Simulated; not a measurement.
# C₂H₂Li+: an energy map over bond length C3–H4 and bond length C3–H5

A grid of calculations on C₂H₂Li, SMILES [Li][C+]=C, charge +1, to see where the energy is lowest and how it rises around there.

Method: RKS wB97X-V/def2-TZVP; program: unnamed code.

## 1. The system as given

SMILES `[Li][C+]=C`, 5 atoms, charge 1, spin multiplicity 1.

Atoms are counted from 1 here; the program's logs count them from 0.

Bond lengths: Li1–C2 2.068 Å, C2–C3 1.291 Å, C3–H4 1.114 Å, C3–H5 1.114 Å. Angles: Li1–C2–C3 179.8°, C2–C3–H4 121.7°, C2–C3–H5 121.7°, H4–C3–H5 116.6°.

Coordinates:

| atom | x (Å) | y (Å) | z (Å) |
| --- | --- | --- | --- |
| Li1 | -2.4309 | 0.6707 | -0.8548 |
| C2 | -0.5435 | 0.1475 | -0.1916 |
| C3 | 0.6351 | -0.1753 | 0.2236 |
| H4 | 0.9120 | -1.2330 | 0.4355 |
| H5 | 1.4274 | 0.5901 | 0.3874 |

This geometry comes from a loose relaxation at PBE in a small basis, which is not shown.

## 3. The grid

The axes are (1) bond length C3–H4: 11 values from 0.919 to 1.422 Å; (2) bond length C3–H5: 11 values from 0.963 to 1.367 Å.

Nothing else is relaxed (all other coordinates rigid). Energies count from the relaxed molecule at the same level.

(The set-up runs are not shown.)

## 4. Grid point bond length C3–H4 = 1.170 Å, bond length C3–H5 = 1.003 Å

File input.yaml:

```yaml
crystal:
  periodic: [false, false, false]
  atoms:
    - { symbol: Li, position_ang: [-2.42345, 0.667251, -0.852405] }
    - { symbol: C, position_ang: [-0.522425, 0.143425, -0.183671] }
    - { symbol: C, position_ang: [0.641868, -0.17679, 0.225771] }
    - { symbol: H, position_ang: [0.912884, -1.294086, 0.442797] }
    - { symbol: H, position_ang: [1.345072, 0.523988, 0.368683] }
total_charge: 1
basis:
  gaussian: { orbitals: def2-TZVP }
hamiltonian:
  xc: { name: wB97X-V }
output:
  forces: true
```

Started as:

```console
$ dft run input.yaml --threads 1 --pin off --max-ram 2560MiB --backend cpu --events-out ev --progress --plain --runs-dir out
```

The session goes on with these runs: all other points of the grid.

Q: Predict the outcome of this session. Wanted: lowest point; highest computed point; largest force on an atom.

**Answer**, as computed:

| quantity | value |
| --- | --- |
| lowest point | bond length C3–H4 = 1.070 Å, bond length C3–H5 = 1.084 Å, 0.27 kcal/mol |
| highest computed point | bond length C3–H4 = 1.422 Å, bond length C3–H5 = 1.367 Å, 42.8 kcal/mol above the lowest |
| largest force on an atom (eV/Å) | 0.9 at bond length C3–H4 = 1.070 Å, bond length C3–H5 = 1.084 Å to 12.1 at bond length C3–H4 = 0.919 Å, bond length C3–H5 = 1.367 Å; 0.9 at the lowest point |
| time for the whole task | 9.5 min on 1 thread, shared host |

In words: The lowest computed point is at bond length C3–H4 = 1.070 Å, bond length C3–H5 = 1.084 Å, 0.27 kcal/mol from the relaxed molecule at the same level. No other kind of well shows on this grid. The highest computed point, bond length C3–H4 = 1.422 Å, bond length C3–H5 = 1.367 Å, lies 42.8 kcal/mol above the lowest. Round the minimum the two coordinates are nearly uncoupled.

Hardware for the timed run behind this: one thread of Arm Neoverse V2. The machine was shared with other jobs. The program was a development build.
